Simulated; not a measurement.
Input for the program: R-PBE0/def2-TZVPPD on C3H6O (SMILES CC(C)=O). Files ending in .json are basis or fitting sets from the Basis Set Exchange.

Input:
```yaml
crystal:
  periodic: [false, false, false]
  atoms:
    - {symbol: C, position_ang: [1.32205285, 0.03523520, 3.55423161]}
    - {symbol: C, position_ang: [-0.16223396, -0.20764329, 3.58148495]}
    - {symbol: C, position_ang: [-0.82635908, -0.27888868, 4.92879207]}
    - {symbol: O, position_ang: [-0.81643866, -0.34044051, 2.56160588]}
    - {symbol: H, position_ang: [1.51328303, 1.06491129, 3.87049560]}
    - {symbol: H, position_ang: [1.82853027, -0.61427106, 4.27081786]}
    - {symbol: H, position_ang: [1.72399510, -0.11125222, 2.55482226]}
    - {symbol: H, position_ang: [-1.90771621, -0.29613753, 4.81907129]}
    - {symbol: H, position_ang: [-0.49882410, -1.18866209, 5.43979821]}
    - {symbol: H, position_ang: [-0.52008286, 0.56238565, 5.55387987]}
basis:
  gaussian:
    orbitals: def2-TZVPPD.json
hamiltonian:
  xc: {name: PBE0}
scf: {lower_state_search: off}
```

The head of its log:

```
WARN dft: RAYON_NUM_THREADS=2 ignored (pool sized by the plan → 2); use --threads N
Functional definition: PBE0
these checks for a lower state are left out or cut short: stability, starts, cluster_reference, orbital_swaps, neighbouring_geometries, increment
integrals: 0.13 GiB planned
1060 factors; their error is unknown
mean field: 1.49 GiB planned
mean field evaluation 1: about -5243.9665 eV, gradient 6.2e1 eV
mean field evaluation 2: about -5240.3289 eV, gradient 7.5e1 eV
```

Predict the final total energy.

-193.0055 hartree.
